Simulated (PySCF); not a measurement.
C$_{3}$H$_{4}$N, charge +2, quartet, at a GFN2-xTB geometry of the parent state (a state made from the parent by changing its charge; the spin is typed, not shown lowest).

Here is a job for PySCF.
```python
from pyscf import gto, scf, mp

mol = gto.M(
    atom='''
C    -0.139301   -1.722203   -0.003312
C     0.577244   -0.588904    0.007753
C     0.024276    0.669389    0.000862
H    -1.218846   -1.725937   -0.018664
H     0.354803   -2.681629    0.002973
H     1.665046   -0.591228    0.023218
N    -0.401452    1.739381   -0.004364
H    -0.764154    2.673437   -0.008799
''',
    basis='def2-svp',
    charge=2,
    spin=3,
    verbose=4,
)

mf = scf.UHF(mol)
mf.kernel()

pt = mp.MP2(mf)
pt.kernel()
print('E(MP2) = %.10f' % pt.e_tot)
mf.analyze()
```

Question: What does this run give for the MP2 correlation energy, SCF-reference HOMO energy, total energy?

Answer: 
```json
{
  "MP2 correlation energy": "-0.4356 Eh",
  "SCF-reference HOMO energy": "-20.78 eV",
  "total_energy": "-339.205528 Ry"
}
```

These values belong to the state on which the SCF converged, which isn't shown to be the lowest.
